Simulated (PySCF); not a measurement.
## Nuclear quadrupole coupling in trifluoromethoxide anion

Compound: trifluoromethoxide anion, CF3O (charge -1).
Cartesian coordinates in Å at the PBE0-D3(BJ)/def2-SVP level; atoms count from 1:
```xyz
5
CF3O angstrom
O     -0.2564   -0.6561   -1.1734
C     -0.0215   -0.0760   -0.1314
F      0.0542    1.3371   -0.1833
F     -0.9437   -0.2564    0.9283
F      1.1972   -0.3866    0.5171
```

Field gradients from the PBE0/pcSseg-1 density (PySCF, non-relativistic), principal values in atomic units, ordered |Vxx| ≤ |Vyy| ≤ |Vzz|:

```tsv
atom	Vxx	Vyy	Vzz
O1	-0.5815	-0.5845	1.1660
```

Q: Find the asymmetry η = (Vxx − Vyy)/Vzz and the couplings χ = eQV/h (234.96 MHz × Q in barn × V in au), with Q(17O) = −0.0256 b.

A: 
```tsv
atom	environment	nucleus	η	χzz (MHz)	χxx (MHz)	χyy (MHz)
O1	alkoxide oxygen	17O	0.00	-7.01	3.50	3.52
```

The gradient is axial or nearly so (η below 0.05) at O1. The tensor is traceless: Vxx + Vyy + Vzz = 0.

Q: What is Vzz at O1 in SI units (1 au = 9.71736 × 10²¹ V/m²)?

A: 1.1660 au = 11.330 × 10²¹ V/m².

Isolated species at its PBE0-D3(BJ)/def2-SVP geometry, gas phase. The pcSseg-1 basis has no diffuse functions, a weakness for an anion. The small basis limits the accuracy of the gradients.

The run behind these numbers computed NMR shieldings as well. On one thread of an Intel Xeon Platinum 8259CL at 2.50 GHz, shared host, this took 5.5 s and 0.40 GiB of memory at its peak.
